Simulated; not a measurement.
Two structures of C3H5NO, closed shell, reached by relaxing down either side of one saddle point (PBE0-D4/def2-TZVP). Energies are electronic, without zero-point energy. Basis: def2-TZVPP and def2-QZVPP; cores frozen in the correlated methods. Extrapolation: Hartree–Fock as exp(−7.88 √X), correlation as X^−2.97. First:

H1  (-1.275, -1.655, 1.694)
O2  (-0.811, -0.807, 1.687)
C3  (-0.372, -0.632, 0.427)
C4  (0.365, 0.640, 0.301)
C5  (0.674, 1.209, -0.856)
N6  (-0.615, -1.513, -0.447)
H7  (0.635, 1.113, 1.239)
H8  (1.217, 2.145, -0.892)
H9  (0.390, 0.771, -1.807)
H10  (-0.209, -1.272, -1.345)
(Å)

Second:

```json
{"atom": "H1", "x (Å)": "-1.1849", "y (Å)": "-2.1712", "z (Å)": "0.1957"}
{"atom": "O2", "x (Å)": "-0.9014", "y (Å)": "-0.4414", "z (Å)": "1.9430"}
{"atom": "C3", "x (Å)": "-0.4221", "y (Å)": "-0.4055", "z (Å)": "0.8279"}
{"atom": "C4", "x (Å)": "0.4389", "y (Å)": "0.7317", "z (Å)": "0.4054"}
{"atom": "C5", "x (Å)": "0.6010", "y (Å)": "1.1527", "z (Å)": "-0.8420"}
{"atom": "N6", "x (Å)": "-0.6627", "y (Å)": "-1.3660", "z (Å)": "-0.1043"}
{"atom": "H7", "x (Å)": "0.8882", "y (Å)": "1.2608", "z (Å)": "1.2386"}
{"atom": "H8", "x (Å)": "1.2079", "y (Å)": "2.0217", "z (Å)": "-1.0672"}
{"atom": "H9", "x (Å)": "0.1125", "y (Å)": "0.6715", "z (Å)": "-1.6830"}
{"atom": "H10", "x (Å)": "-0.0775", "y (Å)": "-1.4543", "z (Å)": "-0.9144"}
```

(1) Which bonds change from the first to the second?

(2) Give the saddle point's structure and its height above each. (To be estimated.)

T1 diagnostic: at most 0.019. The restricted Hartree–Fock reference is unstable towards an unrestricted one at one or more of these structures.

## Answers

(1) C₃H₅NO (C=CC(=N)O) → C₃H₅NO (C=CC(N)=O); bonds formed: H1–N6; bonds broken: H1–O2.

(2) Computed: 144.6 kJ/mol above the first and 188.7 kJ/mol above the second (CCSD(T) at an estimated basis limit (MP2 extrapolated from triple and quadruple zeta, plus CCSD(T) − MP2 in triple zeta)).
```tsv
atom	x (Å)	y (Å)	z (Å)
H1	-1.0969	-1.8187	0.9741
O2	-0.7238	-0.8509	1.7728
C3	-0.3450	-0.4964	0.5975
C4	0.3529	0.7682	0.3656
C5	0.7298	1.1931	-0.8329
N6	-0.7041	-1.4428	-0.2256
H7	0.5435	1.3524	1.2585
H8	1.2430	2.1387	-0.9589
H9	0.5389	0.6157	-1.7311
H10	-0.5383	-1.4592	-1.2202
```

For scale, one of the runs: CCSD(T)/def2-TZVPP, 225 basis functions, launched by `dft run in.yaml --threads 4 --pin off --events-out ev --progress --plain --max-ram 9574MiB`. Hardware: 4 CPU threads of an Arm Neoverse V2, shared host. Wall time 91 s; peak host memory 3.9 GiB.
